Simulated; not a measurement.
InS (Pnnm, No. 58), treated with PBEsol (PAW).

Settings: plane-wave cutoff 500 eV, 8×4×10 k mesh (along the axes of the cell as run), gaussian smearing 0.02 eV, scalar-relativistic PAW data made under PBE.

Computed at the level's own relaxed cell.

### Question
What does this level give for the volume per atom and band gap?

### Answer

volume per atom: 23.10 Å³/atom
band gap: 0.84 eV (on the SCF k mesh)

Spin–orbit coupling is not included.

Static lattice: no zero-point or thermal effects.

The result took around 12 core-minutes (rough).
